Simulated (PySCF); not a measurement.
## Assigning NMR signals

Geometry:
```csv
atom,x (Å),y (Å),z (Å)
C1,1.291,0.081,0.604
C2,0.242,0.399,-0.148
C3,-1.027,-0.354,-0.321
F4,0.259,1.530,-0.869
H5,1.285,-0.836,1.193
H6,2.166,0.731,0.641
H7,-1.883,0.264,-0.007
H8,-1.021,-1.281,0.266
H9,-1.179,-0.604,-1.383
```

Computed data (PySCF): PBE0-D3(BJ)/def2-SVP geometry, J couplings at B3LYP/pcJ-1, HF/pcSseg-2 with gauge-including orbitals. Equivalent nuclei averaged, relativity neglected, in vacuum, single conformer.

Chemical shifts δ = σref − σ; ¹³C, ¹H against TMS, all at this level.

Question: Assign these signals to the numbered atoms. ¹³C{¹H} NMR (computed): δ 174.9 (C, d, J = 330.1 Hz), 97.0 (CH2, d, J = 21.7 Hz), 19.1 (CH3, d, J = 29.1 Hz).

Answer: 
| δ (ppm) | atoms | environment | reason |
| --- | --- | --- | --- |
| 174.9 | C2 | fully substituted alkene carbon | – |
| 97.0 | C1 | terminal =CH2 carbon | – |
| 19.1 | C3 | allylic methyl carbon | saturated and bonded to C and H only |

Question: Assign these signals to the numbered atoms. ¹H NMR (300 MHz, computed): δ 4.75 (dd, J = 14.4, 1.6 Hz, 1H), 4.43 (d of quint, J = 42.0, 1.4 Hz, 1H), 1.90 (dd, J = 15.5, 1.4 Hz, 3H).

Answer: 
4.75 → H6, hydrogen on a terminal =CH2 carbon: attached to an sp2 carbon and in the plane of the double bond
4.43 → H5, hydrogen on a terminal =CH2 carbon
1.90 → H7/H8/H9, hydrogen on an allylic methyl carbon: allylic position

Common functionals overestimate the size of one-bond C–F couplings by tens of Hz; these are unscaled. Multiplet labels drop couplings under 1 Hz and merge nearly equal ones. Shifts are as computed, not scaled to solution data. Of 1211 compounds with measured shifts, 218 miss one by over three times the rms of a fit or turn the order of signals round; such compounds aren't used in these exercises.

Wall-clock times with 9 atoms in the input: HF/pcSseg-2 NMR shielding, 6.2 s; B3LYP/pcJ-1 indirect spin-spin coupling, 14 s. They ran on one thread of Arm Neoverse V1. This isn't a like-for-like benchmark. The hosts were shared with other jobs.
